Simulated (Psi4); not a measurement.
# HF (hydrogen fluoride): CCSD(T)/3-21G (sweep point 2)

What is the vertical ionisation energy of HF (hydrogen fluoride) at CCSD(T)/3-21G (sweep point 2)? The job is set up through a Python script.

The calculation is run with Psi4 1.11.

**1. The structure to begin with**

The species is HF (2 atoms), meant as a singlet with charge 0. SMILES: `F`. Geometry: relaxed at PBE0-D4/def2-TZVP.

Bond lengths: F1–H2 0.920 Å.

**2. A single-point energy at CCSD(T)/3-21G (sweep point 2)**

Contents of job.py:

```python
import psi4

psi4.set_memory('1600 MB')
psi4.set_num_threads(1)
psi4.core.set_output_file('psi4.out', False)

molecule = psi4.geometry("""
0 1
F     -0.390000     0.144600    -0.196400
H      0.390000    -0.144600     0.196400
symmetry c1
""")

psi4.set_options({
    'basis': '3-21G',
    'reference': 'rhf',
    'puream': True,
    'scf_type': 'pk',
    'num_frozen_docc': 1,
})

e_tot, wfn = psi4.energy("ccsd(t)", return_wfn=True)
print('E =', round(e_tot, 9))
```

Run with:

```console
$ python job.py
```

psi4.out (excerpt; [...] marks lines left out):

```text
[...]
  Running in c1 symmetry.
[...]
  Nuclear repulsion =    5.176952311050555
[...]
  Multiplicity = 1
[...]
  Nalpha       = 5
  Nbeta        = 5
[...]
    Number of basis functions: 11
[...]
   @RHF iter   1:   -99.42284473806158   -3.10770e-01   2.67592e-02 ADIIS/DIIS
[...]
   @RHF iter   9:   -99.45987958743770   -2.84217e-14   5.22827e-10 DIIS
[...]
    Orbital Energies [Eh]
    ---------------------
    Doubly Occupied:
       1A    -26.114285     2A     -1.552790     3A     -0.705126
       4A     -0.598713     5A     -0.598713
[...]
  @RHF Final Energy:   -99.45987958743770
   => Energetics <=
    Nuclear Repulsion Energy =              5.1769523110505551
    One-Electron Energy =                -150.1344110218774404
    Two-Electron Energy =                  45.4975791233892153
    Total Energy =                        -99.4598795874376833
[...]
 Multipole Moments:
 ------------------------------------------------------------------------------------
     Multipole            Electronic (a.u.)      Nuclear  (a.u.)        Total (a.u.)
 ------------------------------------------------------------------------------------
 L = 1.  Multiply by 2.5417464519 to convert [e a0] to [Debye]
 Dipole X            :          0.0000000           -0.0000000            0.0000000
 Dipole Y            :         -0.0000000            0.0000000           -0.0000000
 Dipole Z            :         -0.0137044            0.8627082            0.8490038
 Magnitude           :                                                    0.8490038
[...]
      * MP2 total energy                      =  -99.580512961087152
[...]
      * CCSD total energy                     =  -99.584236680247386
[...]
      * CCSD(T) total energy                  =  -99.584791694082298
```

Standard output:

```text
E = -99.584791694
```

Run time: 2.3 s. Hardware: 1 thread of AMD EPYC 9R45 (Zen 5), shared host; peak memory 0.18 GiB.

**3. The doublet cation at the same level**

Contents of fh.py:

```python
import psi4

psi4.set_memory('1600 MB')
psi4.set_num_threads(1)
psi4.core.set_output_file('psi4.out', False)

mol = psi4.geometry("""
1 2
F     -0.390000     0.144600    -0.196400
H      0.390000    -0.144600     0.196400
units angstrom
symmetry c1
""")

psi4.set_options({
    'basis': '3-21G',
    'reference': 'uhf',
    'puream': True,
    'scf_type': 'pk',
    'num_frozen_docc': 1,
    'maxiter': 150,
})

energy_value = psi4.energy('ccsd(t)')
print('E =', round(energy_value, 9))
for k, v in sorted(psi4.core.scalar_variables().items()):
    print(f'{k:45s} {v:18.10f}')
```

Run with:

```console
$ python fh.py
```

psi4.out (excerpt; [...] marks lines left out):

```text
[...]
  Running in c1 symmetry.
[...]
  Nuclear repulsion =    5.176952311050555
[...]
  Multiplicity = 2
[...]
  Nalpha       = 5
  Nbeta        = 4
[...]
    Number of basis functions: 11
[...]
   @UHF iter   1:   -98.91488579349890    1.97189e-01   3.35076e-02 DIIS/ADIIS
[...]
   @UHF iter  10:   -98.95624728362480   -2.55795e-13   7.23015e-09 DIIS
[...]
   @S^2 Observed:                7.518821987E-01
[...]
    Orbital Energies [Eh]
    ---------------------
    Alpha Occupied:
       1A    -26.885053     2A     -2.263548     3A     -1.376991
       4A     -1.364500     5A     -1.273376
    Alpha Virtual:
       6A     -0.155583     7A      0.730931     8A      1.531388
       9A      1.610115    10A      1.803998    11A      3.018708
    Beta Occupied:
       1A    -26.835913     2A     -2.077869     3A     -1.306079
       4A     -1.214779
[...]
  @UHF Final Energy:   -98.95624728362480
   => Energetics <=
    Nuclear Repulsion Energy =              5.1769523110505551
    One-Electron Energy =                -143.6682908174895488
    Two-Electron Energy =                  39.5350912228142022
    Total Energy =                        -98.9562472836248048
  UHF NO Occupations:
  HONO-2 :    3  A 1.9999196
  HONO-1 :    4  A 1.9991949
[...]
 Multipole Moments:
 ------------------------------------------------------------------------------------
     Multipole            Electronic (a.u.)      Nuclear  (a.u.)        Total (a.u.)
 ------------------------------------------------------------------------------------
 L = 1.  Multiply by 2.5417464519 to convert [e a0] to [Debye]
 Dipole X            :          0.0000000           -0.0000000            0.0000000
 Dipole Y            :          0.0000000            0.0000000            0.0000000
 Dipole Z            :          0.2158570            0.8627082            1.0785652
 Magnitude           :                                                    1.0785652
[...]
      * MP2 total energy                      =  -99.044226618883400
[...]
      * CCSD total energy                     =  -99.051153152436626
[...]
      * CCSD(T) total energy                     =  -99.051444954969682
```

It took 2.6 s on 1 thread of AMD EPYC 9R45 (Zen 5), shared host; peak memory 0.18 GiB.

**4. What came out**

At CCSD(T)/3-21G (sweep point 2), 1 core orbital frozen:

```
                                                                  quantity         value
                                                  singlet HF: total energy  -99.58479 Eh
                           singlet HF: HOMO energy (Hartree–Fock orbitals)     -16.29 eV
                           singlet HF: LUMO energy (Hartree–Fock orbitals)       7.31 eV
                         singlet HF: HOMO–LUMO gap (Hartree–Fock orbitals)      23.60 eV
                    singlet HF: correlation energy (1 core orbital frozen)    -124.9 mEh
                                                singlet HF: (T) correction     -0.56 mEh
                                                 singlet HF: T1 diagnostic         0.005
                                              doublet cation: total energy  -99.05144 Eh
doublet cation: HOMO energy (Hartree–Fock orbitals) (highest over α and β)     -33.06 eV
 doublet cation: LUMO energy (Hartree–Fock orbitals) (lowest over α and β)     -11.43 eV
                doublet cation: correlation energy (1 core orbital frozen)     -95.2 mEh
                                            doublet cation: (T) correction     -0.29 mEh
                         doublet cation: ⟨S²⟩ of the reference determinant         0.752
                                             doublet cation: T1 diagnostic         0.007
                        vertical ionisation energy (to the doublet cation)     14.513 eV
```

**Reading.** The vertical ionisation energy comes to 14.51 eV (335 kcal/mol). The triples (singlet HF) make up 0.4 % of the correlation energy. The triples (doublet cation) make up 0.3 % of the correlation energy.
